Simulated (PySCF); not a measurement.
Isomers of C6H8, one GFN2-xTB conformer each. Single-point energies are computed at PBE0/pcSseg-1 (PySCF, gas phase, no added dispersion term), electronic only.

Question: Rank them by PBE0/pcSseg-1 energy, lowest first (kcal/mol).
A. `[CH:1]#[C:2]/[CH:3]=[CH:4]\[CH2:5][CH3:6]` with C3–C4–C5–C6 122°
B. `[CH2:1]=[C:2]([CH3:3])[C:4]1=[CH:5][CH2:6]1` with C1–C2–C4–C5 180°
C. `[CH2:1]=[CH:2]/[CH:3]=[CH:4]/[CH:5]=[CH2:6]` with C1–C2–C3–C4 180°, C3–C4–C5–C6 180° (divinylethylene)
D. 2-methyl-1-penten-3-yne (`C=C(C)C#CC`)
E. `C#C[C@@H]1C[C@@H]1C`

Answer: C (0.0), D (12.3), A (18.5), E (22.9), B (28.7).

As drawn, the highest has a three-membered ring, which the lowest lacks. GFN2-xTB itself gives, in the same order: 0.0, 0.0, 7.3, 4.0, 19.9. GFN2-xTB puts C=C(C)C#CC lowest instead; measured from each level's own lowest isomer, the values differ by up to 18.9 kcal/mol (C#C[C@@H]1C[C@@H]1C: 4.0 against 22.9).

Question: Which frontier levels, dipoles and rotational constants go with these structures?

Answer: 
```csv
SMILES,"HOMO (eV, PBE0/pcSseg-1)",LUMO (eV),dipole (D),"A, B, C (MHz)"
C=C/C=C/C=C,-6.26,-1.39,0.00,"26807, 1360, 1294"
C=C(C)C#CC,-6.59,-0.36,0.74,"8912, 1787, 1517"
C#C/C=C\CC,-6.88,-0.68,0.86,"7606, 2004, 1709"
C#C[C@@H]1C[C@@H]1C,-7.18,1.00,0.97,"6090, 2931, 2284"
C=C(C)C1=CC1,-6.52,-0.94,0.79,"6859, 2813, 2047"
```

Time and hardware: 5 timed runs behind this (PBE0/pcSseg-1 NMR shielding; inputs of 14 atoms) took 14 to 42 s of wall time each (median 19 s), on one thread of Arm Neoverse N1 or Intel Xeon at 2.6 GHz (where recorded). Some hosts were shared with other jobs.
